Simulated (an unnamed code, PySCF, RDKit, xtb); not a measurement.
# [C4H5]+: from the formula to a structure

Only the formula [C4H5]+ is given (charge +1). Aim: find the structure of lowest free energy at 298.15 K, then its properties.

The funnel: GFN2-xTB relaxations, single points with a density functional, relaxations at PBE-D3(BJ)/def2-SVP, harmonic vibrations, and a last energy at a higher level. All values are calculated.

12 further runs of the same task are left out: 12 set aside as unsound or not needed.

### Step 1. Candidates

A program enumerates the bonding patterns with one Lewis structure each (two rings at most, one unusual centre or charged pair), with their diastereomers. O–O, O–halogen and N–halogen bonds and N–N–N chains are not drawn. That gives 17 candidates, of which 1 could not be built in three dimensions.

c014 [CH2+]C1=CC1; c031 C=C=C[CH2+]; c037 [C+]#CCC; c041 [CH2+]C#CC; c173 Cc1c[cH+]1; c485 C#CC[CH2+]; c517 C[C@@H]1[C+]=C1; c522 [CH+]=C1CC1; c560 [CH+]1[C@@H]2C[C@H]12; c599 [CH2+]C1C=C1; c677 C1[C+]2CC12; c725 C1=CC[CH+]1; c815 [CH+]=CC=C; c910 CC1=[C+]C1; c912 [CH+]=C=CC; c981 [C+]1=CCC1.

Candidates are built by distance geometry, with a force field where one applies, in up to four conformers (letters a to d). 4 starts with atoms placed at random are added, to find patterns that the rules miss.

### Step 2. Cheap relaxation of all starts

All 20 starts are relaxed the same way. One of them, c560a (enumerated, embedded by distance geometry and MMFF94), in full:

start.xyz

```xyz
9
c560a
C     -0.643023    -0.661567    -0.291013
C     -1.113320     0.618890     0.029391
C     -1.167946     0.399068     1.531739
C     -1.629529    -0.677984     0.663835
H      0.386100    -1.030365    -0.140672
H     -1.920449     1.126494    -0.516799
H     -1.900556     0.959558     2.081440
H     -0.194455     0.305084     2.057347
H     -2.694167    -0.922113     0.447849
```

Command:

```sh
$ xtb start.xyz --gfn 2 --opt --chrg 1
```

What it wrote, shortened:

```text
* xtb version 6.7.1
[...]
          :  # basis functions                  21          :
[...]
          :  # electrons                        20          :
[...]
          :  Hamiltonian                  GFN2-xTB          :
[...]
          :  net charge                          1          :
          :  unpaired electrons                  0          :
[...]
   *** convergence criteria satisfied after 11 iterations ***
[...]
   *** GEOMETRY OPTIMIZATION CONVERGED AFTER 16 ITERATIONS ***
[...]
   *** convergence criteria satisfied after 3 iterations ***
[...]
         ::                     SUMMARY                     ::
         :::::::::::::::::::::::::::::::::::::::::::::::::::::
         :: total energy             -10.537561770793 Eh    ::
         :: gradient norm              0.000251302446 Eh/a0 ::
         :: HOMO-LUMO gap              4.349787130685 eV    ::
         ::.................................................::
         :: SCC energy               -10.734042842165 Eh    ::
         :: -> isotropic ES            0.115333519197 Eh    ::
         :: -> anisotropic ES         -0.015250502473 Eh    ::
         :: -> anisotropic XC          0.013134190082 Eh    ::
         :: -> dispersion             -0.002809063562 Eh    ::
         :: repulsion energy           0.196481071372 Eh    ::
         :: add. restraining           0.000000000000 Eh    ::
         :: total charge               1.000000000000 e     ::
         :::::::::::::::::::::::::::::::::::::::::::::::::::::
[...]
        10        2.0000           -0.6725022             -18.2997 (HOMO)
        11                         -0.5126505             -13.9499 (LUMO)
[...]
     #   Z          covCN         q      C6AA      α(0)
     1   6 C        3.037     0.051    26.830     8.496
     2   6 C        3.795     0.081    19.246     6.247
     3   6 C        3.954    -0.046    21.334     6.563
     4   6 C        3.795     0.081    19.244     6.247
     5   1 H        0.926     0.178     1.218     1.726
     6   1 H        0.926     0.172     1.255     1.752
     7   1 H        0.925     0.142     1.449     1.883
     8   1 H        0.925     0.172     1.253     1.750
     9   1 H        0.926     0.171     1.255     1.752
[...]
     #   Z sym  total        # sym  WBO       # sym  WBO       # sym  WBO
 ---------------------------------------------------------------------------
     1   6 C    3.914 --     2 C    1.427     4 C    1.426     5 H    0.942
     2   6 C    3.838 --     1 C    1.427     3 C    1.004     6 H    0.924
                             4 C    0.441
     3   6 C    3.931 --     4 C    1.005     2 C    1.004     7 H    0.953
                             8 H    0.916
     4   6 C    3.837 --     1 C    1.426     3 C    1.005     9 H    0.924
                             2 C    0.441
     5   1 H    0.968 --     1 C    0.942
     6   1 H    0.971 --     2 C    0.924
     7   1 H    0.980 --     3 C    0.953
     8   1 H    0.970 --     3 C    0.916
     9   1 H    0.971 --     4 C    0.924
 ---------------------------------------------------------------------------
[...]
molecular dipole:
                 x           y           z       tot (Debye)
 q only:       -2.290      -0.075       1.020
   full:       -2.464      -0.090       0.848       6.627
molecular quadrupole (traceless):
[...]
          | TOTAL ENERGY              -10.537561770793 Eh   |
          | GRADIENT NORM               0.000251302446 Eh/α |
          | HOMO-LUMO GAP               4.349787130685 eV   |
           -------------------------------------------------
[...]
```

### Step 3. Distinct minima at GFN2-xTB

20 of the 20 relaxations converged; 7 ended on a minimum already found. 13 distinct structures remain:

```
label             start             SMILES after     spin  energy (kcal/mol)           note
c173a             drawn               Cc1c[cH+]1  singlet                0.0               
c560a  drawn and random    [CH+]1[C@@H]2C[C@H]12  singlet                4.3               
c041a             drawn               [CH2+]C#CC  singlet                5.1               
c014a             drawn              C=C=C[CH2+]  singlet                5.9  bonds changed
c912a  drawn and random               [CH+]=C=CC  singlet                9.4               
c522a             drawn              [CH+]=C1CC1  singlet               12.0               
c981a             drawn  [CH]1[C]2[CH2][CH2]12 ‡  singlet               16.0               
c599a             drawn             [CH2+]C1C=C1  singlet               25.0               
c485a             drawn               C#CC[CH2+]  singlet               30.9               
c815a             drawn               [CH+]=CC=C  singlet               31.8               
c677a             drawn              C1[C+]2CC12  singlet               54.0               
 c792            random    [CH][CH][H][CH][CH] ‡  singlet               61.9      H-bridged
c037a             drawn                 [C+]#CCC  singlet               88.3
```

‡ marks the bonded skeleton alone, with all bonds drawn single: no Lewis structure was assigned that passes a check against the bond lengths.

### Step 4. Screening with a density functional

A choice of the minima (the low ones first, few conformers of a pattern, up to a cap) and the lowest that fell apart get a single point at r2SCAN-D4/def2-SVP on the tight-binding geometry, and one at HF/STO-3G for comparison. The lowest singlets are also tried as triplets at the same geometry (label ending in t). The first, c173a:

input.yaml

```yaml
crystal:
  periodic: [false, false, false]
  atoms:
    - symbol: C
      position_ang: [-3.121590, 0.277900, 0.861783]
    - symbol: C
      position_ang: [-1.884021, 0.843912, 0.441260]
    - symbol: C
      position_ang: [-1.078177, 1.413234, -0.543780]
    - symbol: C
      position_ang: [-0.573232, 1.234807, 0.711190]
    - symbol: H
      position_ang: [-3.320987, 0.484262, 1.915066]
    - symbol: H
      position_ang: [-3.036751, -0.814050, 0.780883]
    - symbol: H
      position_ang: [-3.951199, 0.583483, 0.224189]
    - symbol: H
      position_ang: [-0.941158, 1.752517, -1.548449]
    - symbol: H
      position_ang: [0.243596, 1.335416, 1.393633]
basis:
  gaussian: {orbitals: def2-SVP}
scf: {lower_state_search: off}
total_charge: 1
magnetization: {spin_polarized: false, initial_magnetization: 0}
hamiltonian: {xc: {name: r2SCAN}, dispersion: d4}
```

Command:

```sh
$ dft run input.yaml --threads 2 --pin off --max-ram 4350MiB --events-out events.jsonl --progress --plain --runs-dir runs
```

What it wrote, shortened:

```text
Warning: RAYON_NUM_THREADS=2 ignored (pool sized by the plan → 2); use --threads N
Functional definition: r2SCAN
  name "r2SCAN"
[...]
922 factors; their error is unknown
[...]
mean field -4213.86289303 eV, -154.8566050601 hartree, gradient 3.6e-6 eV, S^2 0.000000; 0 other end points of the search recorded, 0 dependent functions left out
reference -4213.86290120 eV, -154.8566053603 hartree; 14, 14 occupied and 67, 67 virtual orbitals, 922 factors
Total energy: -4213.89063959 eV, -154.8576247271 hartree
Checks for a lower state left out: stability, starts, cluster_reference, orbital_swaps, neighbouring_geometries, increment
```

Run time: 0.87 s. Hardware: 2 threads of Intel Xeon at 2.70GHz, shared host.

Relative energies in kcal/mol, each column from its lowest structure that stays in one piece:

```
 label                   SMILES     spin  GFN2-xTB  HF/STO-3G  r2SCAN-D4/def2-SVP
 c173a               Cc1c[cH+]1  singlet       0.0        0.0                 0.0
 c560a    [CH+]1[C@@H]2C[C@H]12  singlet       4.3       16.2                11.2
 c014a              C=C=C[CH2+]  singlet       5.9       30.7                17.6
 c041a               [CH2+]C#CC  singlet       5.1       33.4                22.2
 c912a               [CH+]=C=CC  singlet       9.4       35.1                27.0
 c981a  [CH]1[C]2[CH2][CH2]12 ‡  singlet      16.0       47.3                32.6
 c522a              [CH+]=C1CC1  singlet      12.0       42.8                36.5
 c599a             [CH2+]C1C=C1  singlet      25.0       55.6                38.5
 c815a               [CH+]=CC=C  singlet      31.8       64.5                49.3
 c485a               C#CC[CH2+]  singlet      30.9       70.4                54.9
c014at              C=C=C[CH2+]  triplet         –          –                77.7
c560at    [CH+]1[C@@H]2C[C@H]12  triplet         –          –               118.7
c173at               Cc1c[cH+]1  triplet         –          –               136.8
```

‡ marks the bonded skeleton alone, with all bonds drawn single: no Lewis structure was assigned that passes a check against the bond lengths.

### Step 5. Third filter: density-functional geometries

3 candidates are relaxed at PBE-D3(BJ)/def2-SVP (chosen among the lowest in one piece). The first, c173a:

input.yaml

```yaml
crystal:
  periodic: [false, false, false]
  atoms:
    - {symbol: C, position_ang: [-3.121590, 0.277900, 0.861783]}
    - {symbol: C, position_ang: [-1.884021, 0.843912, 0.441260]}
    - {symbol: C, position_ang: [-1.078177, 1.413234, -0.543780]}
    - {symbol: C, position_ang: [-0.573232, 1.234807, 0.711190]}
    - {symbol: H, position_ang: [-3.320987, 0.484262, 1.915066]}
    - {symbol: H, position_ang: [-3.036751, -0.814050, 0.780883]}
    - {symbol: H, position_ang: [-3.951199, 0.583483, 0.224189]}
    - {symbol: H, position_ang: [-0.941158, 1.752517, -1.548449]}
    - {symbol: H, position_ang: [0.243596, 1.335416, 1.393633]}
basis:
  gaussian: {orbitals: def2-SVP}
total_charge: 1
scf: {lower_state_search: off}
relax: {f_tol: 0.003}
hamiltonian: {xc: pbe, dispersion: d3bj}
```

Command:

```sh
$ dft run input.yaml --threads 2 --pin off --max-ram 4350MiB --events-out events.jsonl --progress --plain --runs-dir runs
```

What it wrote, shortened:

```text
Warning: RAYON_NUM_THREADS=2 ignored (pool sized by the plan → 2); use --threads N
[...]
Functional definition: PBE
  name "PBE"
[...]
922 factors; their error is unknown
[...]
mean field -4210.89648550 eV, -154.7475915940 hartree, gradient 4.7e-6 eV, S^2 0.000000; 0 other end points of the search recorded, 0 dependent functions left out
[...]
reference -4210.89651520 eV, -154.7475926854 hartree; 14, 14 occupied and 67, 67 virtual orbitals, 922 factors
relax step   1: F+E_penalty+E_count = -4211.04506706 eV  Δ(F+E_penalty+E_count) = +0.000e0 eV  max|allowed force component| = 1.308e0 eV/Å  Δτ_max = 0.0000 Å  (17 SCF iters, accepted)
[...]
relax step   4: F+E_penalty+E_count = -4211.11521064 eV  Δ(F+E_penalty+E_count) = -1.375e-4 eV  max|allowed force component| = 2.033e-2 eV/Å  Δτ_max = 0.0021 Å  (21 SCF iters, accepted)
[...]
Atom 0 at    -3.137382     0.273397     0.873107 Å, force     0.000179     0.000946    -0.000299 eV/Å
Atom 1 at    -1.874298     0.856644     0.443302 Å, force    -0.000195    -0.001201    -0.000031 eV/Å
Atom 2 at    -1.068493     1.396263    -0.550198 Å, force    -0.000026     0.000953     0.002342 eV/Å
Atom 3 at    -0.572225     1.254104     0.715685 Å, force    -0.000957    -0.000066    -0.001928 eV/Å
Atom 4 at    -3.316476     0.437927     1.952897 Å, force    -0.000397    -0.000447    -0.000802 eV/Å
Atom 5 at    -3.053415    -0.829234     0.719482 Å, force     0.000528     0.001307    -0.000046 eV/Å
Atom 6 at    -3.982442     0.624928     0.250762 Å, force     0.000511    -0.000615     0.000932 eV/Å
Atom 7 at    -0.920598     1.718193    -1.592511 Å, force     0.000442    -0.000826     0.000283 eV/Å
Atom 8 at     0.261810     1.379258     1.423250 Å, force    -0.000086    -0.000050    -0.000451 eV/Å
Dipole moment:     0.216114     0.059461    -0.077772 e Å
Checks for a lower state left out: stability, starts, cluster_reference, orbital_swaps, neighbouring_geometries, increment
```

Wall time 11 s (2 threads of Intel Xeon at 2.70GHz, shared host).

Energy change by step (eV): 0.0000, -0.0636, -0.0700, -0.0701, -0.0702, -0.0702, -0.0702, -0.0702, -0.0702, -0.0702, -0.0702, -0.0702.

After the run. Bond lengths: C1–C2 1.456 Å, C2–C3 1.388 Å, C2–C4 1.388 Å, C3–C4 1.367 Å, C1–H5 1.107 Å, C1–H6 1.116 Å, C1–H7 1.107 Å, C3–H8 1.101 Å, C4–H9 1.101 Å. Some angles: C1–C2–C3 150.5°, C1–C2–C4 150.5°, C3–C2–C4 59.0°, C2–C3–C4 60.5°, C2–C4–C3 60.5°, C2–C1–H5 111.6°, C2–C1–H6 106.8°, C2–C1–H7 111.7°, C2–C3–H8 150.4°, C4–C3–H8 149.1°.

### Step 6. Ranking at PBE-D3(BJ)/def2-SVP

```
label     spin  r2SCAN-D4/def2-SVP (kcal/mol)  PBE-D3(BJ)/def2-SVP, relaxed (kcal/mol)   time
c173a  singlet                            0.0                                      0.0   11 s
c560a  singlet                           11.2                                      9.4  5.4 s
c014a  singlet                           17.6                                     15.8  7.5 s
```

c173a: Bond lengths: C1–C2 1.456 Å, C2–C3 1.388 Å, C2–C4 1.388 Å, C3–C4 1.367 Å, C1–H5 1.107 Å, C1–H6 1.116 Å, C1–H7 1.107 Å, C3–H8 1.101 Å, C4–H9 1.101 Å. Some angles: C1–C2–C3 150.5°, C1–C2–C4 150.5°, C3–C2–C4 59.0°, C2–C3–C4 60.5°, C2–C4–C3 60.5°, C2–C1–H5 111.6°, C2–C1–H6 106.8°, C2–C1–H7 111.7°, C2–C3–H8 150.4°, C4–C3–H8 149.1°.

c560a: Bond lengths: C1–C2 1.396 Å, C2–C3 1.509 Å, C1–C4 1.396 Å, C3–C4 1.509 Å, C1–H5 1.099 Å, C2–H6 1.108 Å, C3–H7 1.106 Å, C3–H8 1.105 Å, C4–H9 1.108 Å. Some angles: C1–C2–C3 99.5°, C2–C1–C4 77.2°, C2–C3–C4 70.5°, C1–C4–C3 99.5°, C1–C2–H6 127.9°, C3–C2–H6 127.8°, C2–C1–H5 137.8°, C4–C1–H5 137.8°, C2–C3–H7 119.1°, C2–C3–H8 114.1°. A long bond or contact: C2–C4 1.742 Å.

c014a: Bond lengths: C1–C2 1.289 Å, C2–C3 1.381 Å, C3–C4 1.382 Å, C1–H5 1.111 Å, C1–H6 1.111 Å, C3–H7 1.106 Å, C4–H8 1.104 Å, C4–H9 1.104 Å. Angles: C1–C2–C3 179.2°, C2–C3–C4 119.5°, C2–C1–H5 121.4°, C2–C1–H6 121.4°, C2–C3–H7 119.1°, C4–C3–H7 121.3°, C3–C4–H8 120.6°, C3–C4–H9 121.3°, H5–C1–H6 117.2°, H8–C4–H9 118.0°.

### Step 7. Are they minima? Harmonic frequencies

The lowest few in one piece go on as finalists. Harmonic vibrations at PBE-D3(BJ)/def2-SVP test each finalist and give the zero-point energy and the thermal terms. The first, c173a:

input.yaml

```yaml
crystal:
  periodic: [false, false, false]
  atoms:
    - {symbol: C, position_ang: [-3.137382, 0.273397, 0.873107]}
    - {symbol: C, position_ang: [-1.874298, 0.856644, 0.443302]}
    - {symbol: C, position_ang: [-1.068493, 1.396263, -0.550198]}
    - {symbol: C, position_ang: [-0.572225, 1.254104, 0.715685]}
    - {symbol: H, position_ang: [-3.316476, 0.437927, 1.952897]}
    - {symbol: H, position_ang: [-3.053415, -0.829234, 0.719482]}
    - {symbol: H, position_ang: [-3.982442, 0.624928, 0.250762]}
    - {symbol: H, position_ang: [-0.920598, 1.718193, -1.592511]}
    - {symbol: H, position_ang: [0.261810, 1.379258, 1.423250]}
basis:
  gaussian: {orbitals: def2-SVP}
total_charge: 1
hamiltonian: {xc: pbe, dispersion: d3bj}
scf: {lower_state_search: off}
phonons: {}
```

Command:

```sh
$ dft run input.yaml --threads 2 --pin off --max-ram 4350MiB --events-out events.jsonl --progress --plain --runs-dir runs
```

What it wrote, shortened:

```text
Warning: RAYON_NUM_THREADS=2 ignored (pool sized by the plan → 2); use --threads N
[... 2 set-up lines as earlier in the session ...]
[...]
922 factors; their error is unknown
[...]
mean field -4210.96784925 eV, -154.7502141634 hartree, gradient 2.6e-6 eV, S^2 0.000000; 0 other end points of the search recorded, 0 dependent functions left out
[...]
reference -4210.96787911 eV, -154.7502152609 hartree; 14, 14 occupied and 67, 67 virtual orbitals, 922 factors
[...]
922 factors; their error is unknown
mean field -4210.96767055 eV, -154.7502075963 hartree, gradient 2.4e-6 eV, S^2 0.000000; 0 other end points of the search recorded, 0 dependent functions left out
[...]
reference -4210.96770042 eV, -154.7502086940 hartree; 14, 14 occupied and 67, 67 virtual orbitals, 922 factors
[...]
922 factors; their error is unknown
[...]
Atom 2 at    -1.068493     1.396263    -0.550198 Å, force    -0.000063     0.000934     0.002314 eV/Å
Atom 3 at    -0.572225     1.254104     0.715685 Å, force    -0.000914    -0.000051    -0.001859 eV/Å
Atom 4 at    -3.316476     0.437927     1.952897 Å, force    -0.000396    -0.000448    -0.000809 eV/Å
Atom 5 at    -3.053415    -0.829234     0.719482 Å, force     0.000530     0.001281    -0.000049 eV/Å
Atom 6 at    -3.982442     0.624928     0.250762 Å, force     0.000521    -0.000619     0.000940 eV/Å
Atom 7 at    -0.920598     1.718193    -1.592511 Å, force     0.000440    -0.000820     0.000286 eV/Å
Atom 8 at     0.261810     1.379258     1.423250 Å, force    -0.000108    -0.000060    -0.000472 eV/Å
Dipole moment:     0.216114     0.059461    -0.077772 e Å
Vibrations: 48.96 355.07 377.90 771.13 796.78 922.72 935.63 972.90 980.76 1027.76 1259.16 1292.87 1354.99 1378.17 1422.30 1750.42 2960.10 3054.32 3117.87 3174.18 3207.59 cm⁻¹, zero-point energy 1.931772 eV
Checks for a lower state left out: stability, starts, cluster_reference, orbital_swaps, neighbouring_geometries, increment
```

Run time: 48 s. Hardware: 2 threads of Intel Xeon at 2.70GHz, shared host.

### Step 8. Zero-point energy and free-energy terms

At 298.15 K and 1 atm, ideal gas, rigid rotor and harmonic oscillator:

```
label                 SMILES     spin  point group  lowest mode (cm⁻¹)  zero-point (kcal/mol)  G − E (kcal/mol)
c173a             Cc1c[cH+]1  singlet           Cs                  49                   44.5              27.5
c560a  [CH+]1[C@@H]2C[C@H]12  singlet           Cs                 448                   45.7              29.8
c014a            C=C=C[CH2+]  singlet           Cs                 204                   43.3              26.5
```

### Step 9. Energies at the top level

Single points at CCSD(T)/def2-TZVP on the refined geometries decide the order.

c173a, CCSD(T)/def2-TZVP:

input.yaml, as its differences from that of step 7:

```diff
@@ -13,6 +13,7 @@
 basis:
-  gaussian: {orbitals: def2-SVP}
+  gaussian:
+    orbitals: def2-TZVP
 total_charge: 1
-hamiltonian: {xc: pbe, dispersion: d3bj}
-scf: {lower_state_search: off}
-phonons: {}
+correlation:
+  method: ccsd_t
+  frozen_orbitals: {C: 1, H: 0}
```

Command:

```sh
$ dft run input.yaml --threads 2 --pin off --max-ram 4350MiB --events-out events.jsonl --progress --plain --runs-dir runs
```

What it wrote, shortened:

```text
Warning: RAYON_NUM_THREADS=2 ignored (pool sized by the plan → 2); use --threads N
Functional definition: HF
  name "HF"
[...]
1031 factors; integrals over basis functions are off by at most 1.3e-3 eV
[...]
mean field -4193.77220847 eV, -154.1182860202 hartree, gradient 2.1e-6 eV, S^2 0.000000; 0 other end points of the search recorded, 0 dependent functions left out
4 core orbitals not correlated: weight in the atoms' cores, before any rotation towards them, 1.000 or more for the frozen orbitals, at most 0.000 for the correlated occupied ones
reference -4193.77220847 eV, -154.1182860202 hartree; 10, 10 occupied and 140, 140 virtual orbitals, 1031 factors
second order -15.91745570 eV of doubles, -0.00000000 eV of singles
cycle   1  -16.30078851 eV  change   -3.8e-1 eV  update   8.3e-2
[...]
cycle   9  -16.78994400 eV  change    6.2e-6 eV  update   1.1e-5
perturbative correction -0.78187277 eV, -0.0287332944 hartree
Total energy: -4211.34402524 eV, -154.7640383760 hartree
```

Wall time 20 s (2 threads of Intel Xeon at 2.70GHz, shared host); peak memory 1.2 GiB.

(Continued in part 2 of 2.)
